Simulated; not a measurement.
## A basis-limit estimate, worked out

An elementary step of CH$_{3}$FO$_{2}$S, closed shell (CH₂O₂S ([OH][C]([OH])[S]) + HF → CH₂O₂S ([O][C]([OH])[SH]) + HF; bonds formed: H1–F7, S5–H6; bonds broken: H1–O2, H6–F7). “Start” is the structure reached by relaxing down from the saddle towards the reactants; PBE0-D4/def2-TZVP structures. The saddle:

```csv
atom,x (Å),y (Å),z (Å)
H1,0.1678,0.6643,1.1416
O2,-0.4986,-0.2036,0.8161
C3,-0.2507,-0.4435,-0.4006
O4,-0.9193,-1.4183,-0.9745
S5,0.8801,0.4027,-1.3376
H6,1.1548,1.2428,-0.0568
F7,0.9853,1.5551,1.1276
H8,-1.5193,-1.7994,-0.3159
```

Program: an electronic-structure code. Basis: def2-TZVPP and def2-QZVPP. Cores are frozen in the correlated methods.

Energies in eV:

| quantity | saddle | start |
| --- | --- | --- |
| Hartree–Fock, triple zeta (X = 3) | -18678.74357 | -18679.48554 |
| Hartree–Fock, quadruple zeta (X = 4) | -18679.38999 | -18680.13884 |
| MP2 correlation, X = 3 | -29.78929 | -29.39375 |
| MP2 correlation, X = 4 | -32.26102 | -31.87073 |
| CCSD(T) correlation, X = 3 | -31.39385 | -31.04032 |

(1) Work out the barrier at the basis limit: extrapolate Hartree–Fock as E(X) = E∞ + A exp(−7.88 √X) and the MP2 correlation as E(X) = E∞ + B X^−2.97 (the exponents that Neese and Valeev fitted for def2-TZVPP and QZVPP), then add CCSD(T) − MP2 in triple zeta.

No T1 diagnostic of these runs exceeds 0.016.

Results:

(1) Each step is linear, so take the differences first (saddle − start): Hartree–Fock 0.74197 (X = 3) and 0.74885 (X = 4); MP2 correlation -0.39554 and -0.39029; CCSD(T) correlation -0.35353.
Two points give E∞ = E(4) + w [E(4) − E(3)], with w = 1/(exp(7.88 (2 − √3)) − 1) = 0.1377 for Hartree–Fock and w = 1/((4/3)^2.97 − 1) = 0.7407 for the correlation.
Hartree–Fock: 0.74885 + 0.1377 × 0.00688 = 0.7498 eV.
MP2 correlation: -0.39029 + 0.7407 × 0.00525 = -0.3864 eV.
CCSD(T) − MP2: -0.35353 − (-0.39554) = 0.0420 eV.
Sum: 0.7498 + (-0.3864) + 0.0420 = 0.4054 eV, or 9.35 kcal/mol. Plain CCSD(T) in triple zeta gives 0.3884 eV, so the larger basis shifts the result by 0.0170 eV.

Labels in which every atom is bracketed show which atoms are joined, not bond orders.

For scale, one of the runs: CCSD(T)/def2-TZVPP, 208 basis functions, launched by `dft run in.yaml --threads 4 --pin off --events-out ev --progress --plain --max-ram 9574MiB`. The run took 91 s on 4 CPU threads of an Arm Neoverse V1 (shared host), with 3 GiB of host memory at its peak.
